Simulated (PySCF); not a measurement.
Isomers of C3H5NO and their computed core-level spectra.

Level of theory: PySCF 2.14.0, delta-SCF UKS SCAN, pcX-2 on the ionised atom, pcseg-1 elsewhere, spin-free X2C. Geometries: GFN2-xTB; isolated species, one conformer each.

Line lists (1s up to Mg, 2p3/2 beyond; areas count atoms within a level, one atom standing for each set equivalent by bonding):
1. C 1s: 291.54 (area 1), 292.41 (area 1), 293.99 (area 1) eV; N 1s: 405.37 eV; O 1s: 539.55 eV
2. C 1s: 290.72 (area 1), 290.97 (area 1), 293.84 (area 1) eV; N 1s: 406.00 eV; O 1s: 536.80 eV
3. C 1s: 291.76 (area 1), 292.60 (area 1), 293.15 (area 1) eV; N 1s: 404.44 eV; O 1s: 539.35 eV

Structures:
A. acrylamide, `C=CC(N)=O`
B. lactonitrile, `C[C@H](O)C#N`
C. 2-oxazoline, `C1=NCCO1`

Question: Which list belongs to which compound?

Answer: 
- 1 = B: another candidate has the same counts of sites, so positions decide. C 1s: 291.54 methyl carbon, 292.41 nitrile carbon, 293.99 carbinol carbon (C–OH); N 1s: 405.37 nitrile nitrogen; O 1s: 539.55 alcohol oxygen.
- 2 = A: another candidate has the same counts of sites, so positions decide. C 1s: 290.72 terminal =CH2 carbon, 290.97 alkene CH carbon, 293.84 amide carbonyl carbon; N 1s: 406.00 amide nitrogen; O 1s: 536.80 amide oxygen.
- 3 = C: another candidate has the same counts of sites, so positions decide. C 1s: 291.76 sp3 carbon bound to nitrogen, 292.60 sp3 carbon bound to oxygen, 293.15 C=N carbon; N 1s: 404.44 C=N nitrogen; O 1s: 539.35 oxygen bonded to 2 C.

1 of these hole states is spin-contaminated (⟨S²⟩ 0.85, against 0.75; counted from 0.85) and less certain.

Time and hardware: 3 timed runs behind this (inputs of 10 atoms) needed 17 to 52 s of wall time each, on one thread (processor not recorded).
